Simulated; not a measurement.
Antifluorite Na2Se was calculated with r²SCAN0 (plane waves, PAW).

Run with plane-wave cutoff 520 eV, 6×6×6 k mesh, Fermi–Dirac smearing 0.01 eV, scalar-relativistic PAW data made under PBE.

Cell (relaxed at this level):

```cif
data_Na8Se4
_chemical_formula_sum 'Na8 Se4'
_space_group_name_H-M_alt 'Fm-3m'
_space_group_IT_number 225
_space_group_name_Hall '-F 4 2 3'
_cell_length_a 6.76343
_cell_length_b 6.76343
_cell_length_c 6.76343
_cell_angle_alpha 90.000
_cell_angle_beta 90.000
_cell_angle_gamma 90.000
loop_
_atom_site_label
_atom_site_type_symbol
_atom_site_symmetry_multiplicity
_atom_site_Wyckoff_symbol
_atom_site_fract_x
_atom_site_fract_y
_atom_site_fract_z
_atom_site_occupancy
Na1 Na 8 c 0.25000 0.25000 0.25000 1
Se1 Se 4 a 0.00000 0.00000 0.00000 1
```
(The calculation used a cell of 3 atoms; values per cell refer to that cell.)

**Question.** What does this level give for the bulk modulus, band gap and pressure derivative B′ of the bulk modulus?

**Answer.** 
- bulk modulus = 26.9 GPa
- band gap = 3.99 eV (on the SCF k mesh) (direct)
- pressure derivative B′ of the bulk modulus = 4.3

Spin–orbit coupling is not included.

The result took about 13 core-minutes (a rough figure).
